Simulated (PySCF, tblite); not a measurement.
# C2HF: changes of charge

What do calculations give for the changes of charge of C2HF (`C#CF`)?

Programs: tblite 0.8.0 and PySCF 2.14.0, with routines of our own; each step states its level. All values are computed. Atoms count from 0.

## (1) The system as given

4 atoms, charge 0, multiplicity 1; geometry from: start built from the parent or by distance geometry.

## (2) Optimising the geometry with GFN2-xTB

What the job is given:

```
{"job": {"kind": "relax", "xc": "GFN2-xTB", "basis": "xTB"}, "charge": 0, "multiplicity": 1}
C     -0.629800     0.022000    -0.020100
C      0.499100    -0.013000    -0.392900
F      1.817800    -0.071900    -0.772500
H     -1.666600     0.072500     0.268100
```

Run with:

```
> OMP_NUM_THREADS=1 python redox_run.py task.json out
```

The driver reads the jobs from task.json and runs them one after another.

Output:

```text
step      E/eV     max force
  0    -256.36105    3.457
  1    -256.33089    6.409
  2    -256.52703    0.968
  3    -256.54018    0.347
  4    -256.54266    0.097
  5    -256.54280    0.037
  6    -256.54283    0.032
  7    -256.54306    0.059
  8    -256.54317    0.042
  9    -256.54319    0.013
 10    -256.54320    0.005
```

Relaxation path: (the energy doesn't fall at every step)

| step | energy from step 0 (eV) | largest force (eV/Å) |
| --- | --- | --- |
| 0 | 0.0000 | 3.4571 |
| 1 | 0.0302 | 6.4090 |
| 2 | -0.1660 | 0.9677 |
| 3 | -0.1791 | 0.3467 |
| 4 | -0.1816 | 0.0973 |
| 5 | -0.1818 | 0.0366 |
| 6 | -0.1818 | 0.0316 |
| 7 | -0.1820 | 0.0587 |
| 8 | -0.1821 | 0.0424 |
| 9 | -0.1821 | 0.0132 |
| 10 | -0.1822 | 0.0052 |

Close pairs (by a distance rule), those that changed most:

| bond | before (Å) | after (Å) | change (Å) |
| --- | --- | --- | --- |
| C1–F2 | 1.374 | 1.283 | -0.090 |
| C0–H3 | 1.077 | 1.046 | -0.031 |
| C0–C1 | 1.189 | 1.192 | +0.003 |

The end geometry stands in the next job.

## (3) Infrared spectrum with GFN2-xTB

What the job is given:

```
{"job": {"kind": "ir", "xc": "GFN2-xTB", "basis": "xTB"}, "charge": 0, "multiplicity": 1}
C     -0.621687     0.027314    -0.038895
C      0.518984    -0.018547    -0.383520
F      1.746120    -0.067645    -0.755933
H     -1.622949     0.068423     0.261000
```

Output:

```text
mode    cm-1     km/mol
  1     266.2     18.21
  2     266.3     18.21
  3     626.5     14.63
  4     626.6     14.64
  5    1052.9    121.58
  6    2377.1    160.60
  7    3429.2     53.29
ZPE 51.708  H(298)-E 63.666  G(298)-E -6.520 kJ/mol  S 235.40 J/(mol K)
```

The strongest bands and the atoms that carry them (share of the mass-weighted mode):

| cm⁻¹ | km/mol | atoms |
| --- | --- | --- |
| 266 | 18.2 | C1 67 %, C0 23 % |
| 266 | 18.2 | C1 67 %, C0 23 % |
| 626 | 14.6 | H3 85 % |
| 627 | 14.6 | H3 85 % |
| 1053 | 121.6 | F2 55 %, C0 32 %, C1 10 % |
| 2377 | 160.6 | C1 61 %, C0 28 % |
| 3429 | 53.3 | H3 86 %, C0 13 % |

## (4) Relaxing the molecule at PBE0-D3(BJ)/ma-def2-SVP

What the job is given:

```
{"job": {"xc": "PBE0", "basis": "ma-def2-SVP", "d3": "d3bj", "grid": 1, "kind": "geom"}, "charge": 0, "multiplicity": 1}
C     -0.621687     0.027314    -0.038895
C      0.518984    -0.018547    -0.383520
F      1.746120    -0.067645    -0.755933
H     -1.622949     0.068423     0.261000
```

Output:

```text
step   0  E = -176.22541675  max force = 0.036638
step   1  E = -176.22632287  max force = 0.003295
step   2  E = -176.22540829  max force = 0.012744
step   3  E = -176.22593431  max force = 0.009621
step   4  E = -176.22611378  max force = 0.005617
step   5  E = -176.22627121  max force = 0.003285
step   6  E = -176.22639395  max force = 0.000863
step   7  E = -176.22640805  max force = 0.000294
optimisation converged
```

Run time: 5.1 s. Hardware: 1 thread of Arm Neoverse V1, shared host.

Step by step: (the energy doesn't fall at every step)

| step | energy from step 0 (eV) | largest force component (eV/Å) |
| --- | --- | --- |
| 0 | 0.0000 | 1.8840 |
| 1 | -0.0247 | 0.1694 |
| 2 | 0.0002 | 0.6553 |
| 3 | -0.0141 | 0.4947 |
| 4 | -0.0190 | 0.2888 |
| 5 | -0.0233 | 0.1689 |
| 6 | -0.0266 | 0.0444 |
| 7 | -0.0270 | 0.0151 |

Distances of close pairs at the start and the end, largest changes first:

| bond | before (Å) | after (Å) | change (Å) |
| --- | --- | --- | --- |
| C0–H3 | 1.046 | 1.073 | +0.027 |
| C1–F2 | 1.283 | 1.271 | -0.013 |
| C0–C1 | 1.192 | 1.204 | +0.011 |

The next job starts from the end point, and lists it.

| at the end point | value |
| --- | --- |
| point group (found at 0.08 Å tolerance) | Cinfv |
| rotational constants (GHz, main isotopes) | 9.709, 9.709 |
| dipole moment (D) | 0.72 |

## (5) Harmonic vibrations (C₂HF): PBE0-D3(BJ)/ma-def2-SVP

What the job is given:

```
{"job": {"xc": "PBE0", "basis": "ma-def2-SVP", "d3": "d3bj", "grid": 2, "kind": "hessian"}, "charge": 0, "multiplicity": 1}
C     -0.620262     0.032477    -0.049463
C      0.535336    -0.023764    -0.382613
F      1.754740    -0.082292    -0.735012
H     -1.649988     0.081693     0.248989
```

Output:

```text
coarse grid: 3880 points
cycle   1  E = -176.1675663302  dE =  4.385e-01  |g| = 4.046e-01  |ddm| = 2.909e+00
cycle   2  E = -176.1082521240  dE =  5.931e-02  |g| = 6.176e-01  |ddm| = 8.883e-01
cycle   3  E = -176.1961728783  dE = -8.792e-02  |g| = 1.484e-01  |ddm| = 5.747e-01
cycle   4  E = -176.2016923783  dE = -5.520e-03  |g| = 3.199e-02  |ddm| = 1.332e-01
cycle   5  E = -176.2018368311  dE = -1.445e-04  |g| = 7.768e-03  |ddm| = 2.159e-02
cycle   6  E = -176.2018486785  dE = -1.185e-05  |g| = 2.016e-03  |ddm| = 9.108e-03
cycle   7  E = -176.2018496878  dE = -1.009e-06  |g| = 1.284e-04  |ddm| = 2.353e-03
final grid: 39392 points
cycle   8  E = -176.2263957101  dE = -8.485e-06  |g| = 2.405e-03  |ddm| = 3.458e-02
cycle   9  E = -176.2263955484  dE =  1.617e-07  |g| = 2.757e-03  |ddm| = 5.204e-03
cycle  10  E = -176.2263971609  dE = -1.612e-06  |g| = 6.922e-04  |ddm| = 2.543e-03
cycle  11  E = -176.2263972517  dE = -9.084e-08  |g| = 1.758e-04  |ddm| = 6.028e-04
cycle  12  E = -176.2263972583  dE = -6.529e-09  |g| = 6.751e-05  |ddm| = 1.856e-04
cycle  13  E = -176.2263972593  dE = -1.077e-09  |g| = 4.135e-06  |ddm| = 5.349e-05
cycle  14  E = -176.2263972593  dE = -4.547e-12  |g| = 5.160e-07  |ddm| = 4.393e-06
converged SCF energy = -176.2263972593

mode    cm-1
  1     441.6
  2     441.6
  3     654.6
  4     654.6
  5    1114.4
  6    2344.2
  7    3495.6
ZPE 54.709  H(298)-E 65.566  G(298)-E -2.495 kJ/mol  S 228.28 J/(mol K)
```

Wall time 10 s (1 thread of Arm Neoverse V1, shared host); peak memory 0.68 GiB.

Zero-point energy 54.71 kJ/mol (xTB gave 51.71).

## (6) Single point (C2HF): M06-2X/ma-def2-TZVP

Geometry: PBE0-D3(BJ)/ma-def2-SVP.

What the job is given:

```
{"job": {"kind": "sp", "xc": "M06-2X", "basis": "ma-def2-TZVP", "grid": 3}, "charge": 0, "multiplicity": 1}
C     -0.620262     0.032477    -0.049463
C      0.535336    -0.023764    -0.382613
F      1.754740    -0.082292    -0.735012
H     -1.649988     0.081693     0.248989
```

Output:

```text
coarse grid: 18136 points
cycle   1  E = -176.5191467916  dE =  4.997e-01  |g| = 4.265e-01  |ddm| = 2.036e+00
cycle   2  E = -176.5018668298  dE =  1.728e-02  |g| = 4.937e-01  |ddm| = 7.124e-01
cycle   3  E = -176.5517473632  dE = -4.988e-02  |g| = 1.035e-01  |ddm| = 3.084e-01
cycle   4  E = -176.5542729588  dE = -2.526e-03  |g| = 3.061e-02  |ddm| = 7.007e-02
cycle   5  E = -176.5544077362  dE = -1.348e-04  |g| = 7.472e-03  |ddm| = 1.973e-02
cycle   6  E = -176.5544171790  dE = -9.443e-06  |g| = 1.608e-03  |ddm| = 7.337e-03
final grid: 52312 points
cycle   7  E = -176.5548539018  dE = -4.150e-06  |g| = 2.036e-03  |ddm| = 2.141e-02
cycle   8  E = -176.5548525894  dE =  1.312e-06  |g| = 3.182e-03  |ddm| = 3.380e-03
cycle   9  E = -176.5548549526  dE = -2.363e-06  |g| = 2.183e-04  |ddm| = 1.791e-03
cycle  10  E = -176.5548549622  dE = -9.602e-09  |g| = 7.482e-05  |ddm| = 2.797e-04
converged SCF energy = -176.5548549622
```

It took 2.9 s on 1 thread of Arm Neoverse V1, shared host; peak memory 0.42 GiB.

## (7) Single point (C₂HF+ (doublet)): M06-2X/ma-def2-TZVP

Geometry: PBE0-D3(BJ)/ma-def2-SVP, that of another charge or spin state.

What the job is given:

```
{"job": {"kind": "sp", "xc": "M06-2X", "basis": "ma-def2-TZVP", "grid": 3}, "charge": 1, "multiplicity": 2}
C     -0.620262     0.032477    -0.049463
C      0.535336    -0.023764    -0.382613
F      1.754740    -0.082292    -0.735012
H     -1.649988     0.081693     0.248989
```

Output:

```text
final grid: 52312 points
cycle   1  E = -176.1255440261  dE = -3.273e-02  |g| = 1.749e-01  |ddm| = 3.429e-01
cycle   2  E = -176.1286441197  dE = -3.100e-03  |g| = 1.697e-01  |ddm| = 2.730e-01
cycle   3  E = -176.1386616300  dE = -1.002e-02  |g| = 3.942e-02  |ddm| = 1.112e-01
cycle   4  E = -176.1390817930  dE = -4.202e-04  |g| = 2.671e-03  |ddm| = 2.559e-02
cycle   5  E = -176.1390892718  dE = -7.479e-06  |g| = 1.094e-03  |ddm| = 4.702e-03
cycle   6  E = -176.1390904788  dE = -1.207e-06  |g| = 7.312e-04  |ddm| = 1.554e-03
cycle   7  E = -176.1390911909  dE = -7.121e-07  |g| = 2.380e-04  |ddm| = 1.234e-03
cycle   8  E = -176.1390913173  dE = -1.264e-07  |g| = 6.024e-05  |ddm| = 6.948e-04
cycle   9  E = -176.1390913267  dE = -9.416e-09  |g| = 1.958e-05  |ddm| = 1.744e-04
converged SCF energy = -176.1390913267
```

It took 6.5 s on 1 thread of Arm Neoverse V1, shared host; peak memory 0.42 GiB.

## (8) Geometry optimisation with GFN2-xTB

This step treats C2HF+ (doublet), labelled `[CH]=C=[F+]` (the label fixes atoms and charge, not where charge and spin sit).

What the job is given:

```
{"job": {"kind": "relax", "xc": "GFN2-xTB", "basis": "xTB"}, "charge": 1, "multiplicity": 2}
C     -0.604000     0.026400    -0.054700
C      0.524600    -0.015100    -0.405600
F      1.772200    -0.089900    -0.731800
H     -1.652500     0.096300     0.228400
```

Output:

```text
step      E/eV     max force
  0    -239.67429    8.441
  1    -238.75756   17.184
  2    -239.89692    1.931
  3    -239.91567    1.596
  4    -239.92664    0.203
  5    -239.92768    0.101
  6    -239.92842    0.071
  7    -239.92860    0.058
  8    -239.92899    0.037
  9    -239.92904    0.012
 10    -239.92905    0.004
```

Along the way: (the energy doesn't fall at every step)

| step | energy from step 0 (eV) | largest force (eV/Å) |
| --- | --- | --- |
| 0 | 0.0000 | 8.4411 |
| 1 | 0.9167 | 17.1837 |
| 2 | -0.2226 | 1.9308 |
| 3 | -0.2414 | 1.5963 |
| 4 | -0.2523 | 0.2032 |
| 5 | -0.2534 | 0.1010 |
| 6 | -0.2541 | 0.0712 |
| 7 | -0.2543 | 0.0576 |
| 8 | -0.2547 | 0.0365 |
| 9 | -0.2547 | 0.0121 |
| 10 | -0.2548 | 0.0044 |

Close pairs (by a distance rule), those that changed most:

| bond | before (Å) | after (Å) | change (Å) |
| --- | --- | --- | --- |
| C1–F2 | 1.292 | 1.224 | -0.067 |
| C0–C1 | 1.183 | 1.236 | +0.054 |
| C0–H3 | 1.088 | 1.079 | -0.010 |

The end geometry stands in the next job.

## (9) Vibrational analysis with GFN2-xTB

What the job is given:

```
{"job": {"kind": "ir", "xc": "GFN2-xTB", "basis": "xTB"}, "charge": 1, "multiplicity": 2}
C     -0.619044     0.036409    -0.062982
C      0.569042    -0.025663    -0.399489
F      1.745487    -0.085802    -0.733040
H     -1.655191     0.092716     0.231704
```

Output:

```text
mode    cm-1     km/mol
  1     371.8      3.81
  2     371.8      3.81
  3     613.7     60.10
  4     613.8     60.11
  5    1155.6    102.72
  6    2176.8     17.52
  7    3053.8    463.82
ZPE 49.989  H(298)-E 61.293  G(298)-E -9.226 kJ/mol  S 236.52 J/(mol K)
```

Which atoms move in the most intense modes:

| cm⁻¹ | km/mol | atoms |
| --- | --- | --- |
| 372 | 3.8 | C1 72 %, F2 13 %, C0 12 % |
| 372 | 3.8 | C1 72 %, F2 13 %, C0 12 % |
| 614 | 60.1 | H3 83 %, C0 17 % |
| 614 | 60.1 | H3 83 %, C0 17 % |
| 1156 | 102.7 | F2 52 %, C0 38 % |
| 2177 | 17.5 | C1 67 %, C0 21 % |
| 3054 | 463.8 | H3 86 %, C0 13 % |

## (10) Relaxing the molecule at PBE0-D3(BJ)/ma-def2-SVP

This step treats C₂HF+ (doublet), labelled `[CH]=C=[F+]` (the label fixes atoms and charge, not where charge and spin sit).

What the job is given:

```
{"job": {"xc": "PBE0", "basis": "ma-def2-SVP", "d3": "d3bj", "grid": 1, "kind": "geom"}, "charge": 1, "multiplicity": 2}
C     -0.619044     0.036409    -0.062982
C      0.569042    -0.025663    -0.399489
F      1.745487    -0.085802    -0.733040
H     -1.655191     0.092716     0.231704
```

Output:

```text
step   0  E = -175.81910612  max force = 0.038529
step   1  E = -175.81540634  max force = 0.015932
step   2  E = -175.81849550  max force = 0.008917
step   3  E = -175.81917519  max force = 0.016879
step   4  E = -175.81579735  max force = 0.077952
step   5  E = -175.81946659  max force = 0.012018
step   6  E = -175.81967569  max force = 0.006224
step   7  E = -175.81929259  max force = 0.004810
step   8  E = -175.81956227  max force = 0.003183
step   9  E = -175.81967590  max force = 0.002238
step  10  E = -175.81969946  max force = 0.001330
step  11  E = -175.81971885  max force = 0.000523
step  12  E = -175.81962052  max force = 0.011456
step  13  E = -175.81969982  max force = 0.006269
step  14  E = -175.81972168  max force = 0.000815
step  15  E = -175.81970454  max force = 0.001995
step  16  E = -175.81971567  max force = 0.001098
step  17  E = -175.81972208  max force = 0.000192
optimisation converged
```

It took 19 s on 1 thread of Arm Neoverse V1, shared host.

The steps of the relaxation: (the energy doesn't fall at every step)

| step | energy from step 0 (eV) | largest force component (eV/Å) |
| --- | --- | --- |
| 0 | 0.0000 | 1.9812 |
| 1 | 0.1007 | 0.8193 |
| 2 | 0.0166 | 0.4585 |
| 3 | -0.0019 | 0.8680 |
| 4 | 0.0900 | 4.0085 |
| 5 | -0.0098 | 0.6180 |
| 6 | -0.0155 | 0.3201 |
| 7 | -0.0051 | 0.2473 |
| 8 | -0.0124 | 0.1637 |
| 9 | -0.0155 | 0.1151 |
| 10 | -0.0161 | 0.0684 |
| 11 | -0.0167 | 0.0269 |
| 12 | -0.0140 | 0.5891 |
| 13 | -0.0162 | 0.3224 |
| 14 | -0.0168 | 0.0419 |
| 15 | -0.0163 | 0.1026 |
| 16 | -0.0166 | 0.0565 |
| 17 | -0.0168 | 0.0099 |

Distances of close pairs at the start and the end, largest changes first:

| bond | before (Å) | after (Å) | change (Å) |
| --- | --- | --- | --- |
| C0–C1 | 1.236 | 1.249 | +0.013 |
| C0–H3 | 1.079 | 1.091 | +0.012 |
| C1–F2 | 1.224 | 1.212 | -0.012 |

The end geometry stands in the next job.

| at the end point | value |
| --- | --- |
| point group (found at 0.08 Å tolerance) | Cinfv |
| rotational constants (GHz, main isotopes) | 9.829, 9.829 |
| ⟨S²⟩ | 0.752 |

## (11) Harmonic vibrations (C2HF+ (doublet), [CH]=C=[F+]): PBE0-D3(BJ)/ma-def2-SVP

What the job is given:

```
{"job": {"xc": "PBE0", "basis": "ma-def2-SVP", "d3": "d3bj", "grid": 2, "kind": "hessian"}, "charge": 1, "multiplicity": 2}
C     -0.605856     0.015676    -0.017517
C      0.567967    -0.006648    -0.443629
F      1.707458    -0.028098    -0.856419
H     -1.630988     0.034981     0.355690
```

Output:

```text
coarse grid: 3880 points
cycle   1  E = -175.7452703485  dE =  8.936e-01  |g| = 3.076e-01  |ddm| = 1.939e+00
cycle   2  E = -175.7316581018  dE =  1.361e-02  |g| = 3.767e-01  |ddm| = 6.173e-01
cycle   3  E = -175.7915978437  dE = -5.994e-02  |g| = 8.822e-02  |ddm| = 3.775e-01
cycle   4  E = -175.7951427884  dE = -3.545e-03  |g| = 1.736e-02  |ddm| = 8.903e-02
cycle   5  E = -175.7951990014  dE = -5.621e-05  |g| = 1.569e-02  |ddm| = 2.454e-02
cycle   6  E = -175.7952991492  dE = -1.001e-04  |g| = 1.416e-03  |ddm| = 1.161e-02
cycle   7  E = -175.7953017834  dE = -2.634e-06  |g| = 6.048e-04  |ddm| = 3.066e-03
final grid: 39392 points
cycle   8  E = -175.8196753438  dE = -7.283e-06  |g| = 1.454e-03  |ddm| = 2.624e-02
cycle   9  E = -175.8196743003  dE =  1.043e-06  |g| = 2.270e-03  |ddm| = 3.305e-03
cycle  10  E = -175.8196767186  dE = -2.418e-06  |g| = 3.793e-04  |ddm| = 1.918e-03
cycle  11  E = -175.8196768312  dE = -1.127e-07  |g| = 1.359e-04  |ddm| = 4.817e-04
cycle  12  E = -175.8196769026  dE = -7.139e-08  |g| = 1.062e-04  |ddm| = 6.288e-04
cycle  13  E = -175.8196769165  dE = -1.383e-08  |g| = 4.225e-05  |ddm| = 2.105e-04
cycle  14  E = -175.8196769222  dE = -5.752e-09  |g| = 1.057e-05  |ddm| = 2.264e-04
cycle  15  E = -175.8196769224  dE = -2.093e-10  |g| = 2.385e-06  |ddm| = 3.815e-05
cycle  16  E = -175.8196769224  dE = -1.106e-11  |g| = 4.998e-07  |ddm| = 8.331e-06
converged SCF energy = -175.8196769224

mode    cm-1
  1     389.2
  2     433.9
  3     605.5
  4     655.7
  5    1198.7
  6    2286.9
  7    3331.5
ZPE 53.242  H(298)-E 64.291  G(298)-E -5.787 kJ/mol  S 235.04 J/(mol K)
```

Run time: 20 s. Hardware: 1 thread of Arm Neoverse V1, shared host; peak memory 0.74 GiB.

Zero-point energy 53.24 kJ/mol (xTB gave 49.99).

## (12) Single point (C2HF): M06-2X/ma-def2-TZVP

Geometry: PBE0-D3(BJ)/ma-def2-SVP, that of another charge or spin state.

What the job is given:

```
{"job": {"kind": "sp", "xc": "M06-2X", "basis": "ma-def2-TZVP", "grid": 3}, "charge": 0, "multiplicity": 1}
C     -0.605856     0.015676    -0.017517
C      0.567967    -0.006648    -0.443629
F      1.707458    -0.028098    -0.856419
H     -1.630988     0.034981     0.355690
```

Output:

```text
coarse grid: 18136 points
cycle   1  E = -176.5066578338  dE =  5.474e-01  |g| = 4.237e-01  |ddm| = 1.940e+00
cycle   2  E = -176.4758418081  dE =  3.082e-02  |g| = 5.476e-01  |ddm| = 6.231e-01
cycle   3  E = -176.5405151555  dE = -6.467e-02  |g| = 1.085e-01  |ddm| = 3.406e-01
cycle   4  E = -176.5431981362  dE = -2.683e-03  |g| = 3.242e-02  |ddm| = 7.287e-02
cycle   5  E = -176.5433421061  dE = -1.440e-04  |g| = 7.155e-03  |ddm| = 1.953e-02
cycle   6  E = -176.5433517533  dE = -9.647e-06  |g| = 1.334e-03  |ddm| = 6.463e-03
final grid: 52312 points
cycle   7  E = -176.5438356699  dE = -3.220e-06  |g| = 2.179e-03  |ddm| = 2.157e-02
cycle   8  E = -176.5438338045  dE =  1.865e-06  |g| = 3.582e-03  |ddm| = 3.418e-03
cycle   9  E = -176.5438368505  dE = -3.046e-06  |g| = 2.876e-04  |ddm| = 1.995e-03
cycle  10  E = -176.5438368661  dE = -1.561e-08  |g| = 7.390e-05  |ddm| = 2.985e-04
cycle  11  E = -176.5438368671  dE = -1.043e-09  |g| = 2.158e-05  |ddm| = 6.887e-05
converged SCF energy = -176.5438368671
```

Run time: 3.2 s. Hardware: 1 thread of Arm Neoverse V1, shared host; peak memory 0.42 GiB.

## (13) Single point (C₂HF+ (doublet), [CH]=C=[F+]): M06-2X/ma-def2-TZVP

Geometry: PBE0-D3(BJ)/ma-def2-SVP.

What the job is given:

```
{"job": {"kind": "sp", "xc": "M06-2X", "basis": "ma-def2-TZVP", "grid": 3}, "charge": 1, "multiplicity": 2}
C     -0.605856     0.015676    -0.017517
C      0.567967    -0.006648    -0.443629
F      1.707458    -0.028098    -0.856419
H     -1.630988     0.034981     0.355690
```

Output:

```text
final grid: 52312 points
cycle   1  E = -176.1314778688  dE = -3.248e-02  |g| = 1.701e-01  |ddm| = 3.221e-01
cycle   2  E = -176.1350028595  dE = -3.525e-03  |g| = 1.572e-01  |ddm| = 2.502e-01
cycle   3  E = -176.1439278318  dE = -8.925e-03  |g| = 3.940e-02  |ddm| = 1.051e-01
cycle   4  E = -176.1443837242  dE = -4.559e-04  |g| = 3.272e-03  |ddm| = 2.482e-02
cycle   5  E = -176.1443906972  dE = -6.973e-06  |g| = 2.725e-03  |ddm| = 4.405e-03
cycle   6  E = -176.1443955941  dE = -4.897e-06  |g| = 6.737e-04  |ddm| = 2.295e-03
cycle   7  E = -176.1443971053  dE = -1.511e-06  |g| = 2.627e-04  |ddm| = 2.090e-03
cycle   8  E = -176.1443973948  dE = -2.895e-07  |g| = 9.202e-05  |ddm| = 1.073e-03
cycle   9  E = -176.1443974227  dE = -2.792e-08  |g| = 2.439e-05  |ddm| = 3.333e-04
cycle  10  E = -176.1443974244  dE = -1.725e-09  |g| = 6.777e-06  |ddm| = 7.863e-05
converged SCF energy = -176.1443974244
```

Run time: 7.2 s. Hardware: 1 thread of Arm Neoverse V1, shared host; peak memory 0.42 GiB.

## (14) Single point (C2HF− (doublet)): M06-2X/ma-def2-TZVP

Geometry: PBE0-D3(BJ)/ma-def2-SVP, that of another charge or spin state.

What the job is given:

```
{"job": {"kind": "sp", "xc": "M06-2X", "basis": "ma-def2-TZVP", "grid": 3}, "charge": -1, "multiplicity": 2}
C     -0.620262     0.032477    -0.049463
C      0.535336    -0.023764    -0.382613
F      1.754740    -0.082292    -0.735012
H     -1.649988     0.081693     0.248989
```

Output:

```text
final grid: 52312 points
cycle   1  E = -176.5184565673  dE = -2.492e-03  |g| = 5.044e-02  |ddm| = 3.399e+01
cycle   2  E = -176.5176257672  dE =  8.308e-04  |g| = 7.125e-02  |ddm| = 4.049e+01
cycle   3  E = -176.5199776792  dE = -2.352e-03  |g| = 1.160e-02  |ddm| = 2.170e+00
cycle   4  E = -176.5200745637  dE = -9.688e-05  |g| = 3.388e-03  |ddm| = 7.915e+00
cycle   5  E = -176.5201201536  dE = -4.559e-05  |g| = 1.708e-03  |ddm| = 1.251e+01
cycle   6  E = -176.5201342026  dE = -1.405e-05  |g| = 8.375e-04  |ddm| = 9.885e+00
cycle   7  E = -176.5201370788  dE = -2.876e-06  |g| = 4.778e-04  |ddm| = 4.426e+00
cycle   8  E = -176.5201374173  dE = -3.384e-07  |g| = 1.331e-04  |ddm| = 1.330e+00
cycle   9  E = -176.5201374502  dE = -3.292e-08  |g| = 4.149e-05  |ddm| = 7.228e-01
cycle  10  E = -176.5201374536  dE = -3.353e-09  |g| = 1.699e-05  |ddm| = 2.708e-01
converged SCF energy = -176.5201374536
```

Wall time 7.2 s (1 thread of Arm Neoverse V1, shared host); peak memory 0.43 GiB.

(Part 1 of 3 ends here.)
